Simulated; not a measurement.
C4H6O2 (`CC(=O)CC=O`), relaxed with RKS PBE-D4/def2-SVP in the Gaussian-basis code of the program from a rough embedded geometry. The force threshold is 0.03 eV/Å; the program also tests the step.

The species carries charge 0 and has multiplicity 1.

Start:

```xyz
12

C     0.903   -0.520   -1.540
C     0.188   -0.655   -0.182
O    -0.016   -1.758    0.369
C    -0.195    0.718    0.490
C    -1.140    0.498    1.618
O    -2.087    1.228    1.842
H     1.810    0.013   -1.412
H     0.205   -0.061   -2.210
H     1.138   -1.598   -1.853
H    -0.690    1.266   -0.293
H     0.716    1.145    0.794
H    -0.830   -0.277    2.378
```

```json
{"step": "1", "energy (eV)": "-8323.2291", "largest force (eV/Å)": "3.759", "largest move (Å)": "0.000"}
{"step": "2", "energy (eV)": "-8323.2740", "largest force (eV/Å)": "2.614", "largest move (Å)": "0.194"}
{"step": "3", "energy (eV)": "-8323.5573", "largest force (eV/Å)": "1.682", "largest move (Å)": "0.101"}
{"step": "4", "energy (eV)": "-8323.6338", "largest force (eV/Å)": "0.523", "largest move (Å)": "0.200"}
{"step": "5", "energy (eV)": "-8323.6377", "largest force (eV/Å)": "0.375", "largest move (Å)": "0.200"}
{"step": "6", "energy (eV)": "-8323.6463", "largest force (eV/Å)": "0.357", "largest move (Å)": "0.200"}
{"step": "7", "energy (eV)": "-8323.6724", "largest force (eV/Å)": "0.112", "largest move (Å)": "0.081"}
{"step": "8", "energy (eV)": "-8323.6746", "largest force (eV/Å)": "0.097", "largest move (Å)": "0.053"}
{"step": "9", "energy (eV)": "-8323.6770", "largest force (eV/Å)": "0.195", "largest move (Å)": "0.089"}
{"step": "10 (rejected)", "energy (eV)": "-8323.6617", "largest force (eV/Å)": "0.513", "largest move (Å)": "0.154"}
{"step": "11", "energy (eV)": "-8323.6799", "largest force (eV/Å)": "0.053", "largest move (Å)": "0.065"}
{"step": "12", "energy (eV)": "-8323.6816", "largest force (eV/Å)": "0.018", "largest move (Å)": "0.035"}
{"step": "13", "energy (eV)": "-8323.6820", "largest force (eV/Å)": "0.042", "largest move (Å)": "0.042"}
{"step": "14", "energy (eV)": "-8323.6821", "largest force (eV/Å)": "0.041", "largest move (Å)": "0.017"}
{"step": "15", "energy (eV)": "-8323.6823", "largest force (eV/Å)": "0.040", "largest move (Å)": "0.022"}
{"step": "16 (rejected)", "energy (eV)": "-8323.6822", "largest force (eV/Å)": "0.042", "largest move (Å)": "0.022"}
{"step": "17", "energy (eV)": "-8323.6824", "largest force (eV/Å)": "0.009", "largest move (Å)": "0.011"}
```

End:

```xyz
12

C     0.694   -0.593   -1.541
C     0.474   -0.610   -0.044
O     0.617   -1.609    0.641
C     0.013    0.702    0.601
C    -1.257    0.496    1.420
O    -2.190    1.268    1.433
H     1.445    0.178   -1.814
H    -0.249   -0.308   -2.056
H     1.027   -1.588   -1.888
H    -0.131    1.542   -0.105
H     0.806    0.983    1.331
H    -1.249   -0.460    2.022
```

Run time 22 s (4 threads of a server CPU on a shared host); peak host memory 0.16 GiB.

Hardware used for the timed run behind this: 4 threads of Intel Xeon 6975P-C. The machine was shared, and the program was a development build.
